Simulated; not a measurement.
`N/C(F)=C\O` + NH₃ → `N/C=C(\N)F` + H₂O  (substitution at a C–O bond)

Calculated with an electronic-structure code (gas phase, PBE0-D4/def2-TZVP geometries, no zero-point term in ΔE). CBS: MP2 limit from def2 TZ/QZ plus the TZ coupled-cluster correction, frozen cores. This one scheme is used for every species. Double bonds are as drawn, so ΔE can hold a change between cis and trans. Functionals use def2-TZVPP. B3LYP here is the variant with VWN-RPA as its local correlation; programs differ in this. Each species was taken in one conformer, which may not be the lowest.

```
         level  ΔE (eV)
      B3LYP-D4    -0.13
           PBE    -0.11
 HF/def2-TZVPP    -0.11
MP2/def2-QZVPP    -0.20
```

(1) What does CCSD(T)/CBS give? (An estimate is asked.)

Largest T1 diagnostic among the species: 0.012.

## Answers

(1) The calculation gave: -0.17 eV. The listed levels differ from it by 0.04, 0.06, 0.06, -0.03 eV.

CCSD(T)/CBS has its own doubt, a few kJ/mol and more with outer-core shells, so smaller differences from it don't rank the levels.

Wall times of runs on species here: CCSD(T)/def2-TZVPP single point (4 runs), 0.3 s to 2.5 min each. They ran on 2 to 4 threads of various AMD EPYC and Arm Neoverse processors (where recorded). Some shared hosts; development build.
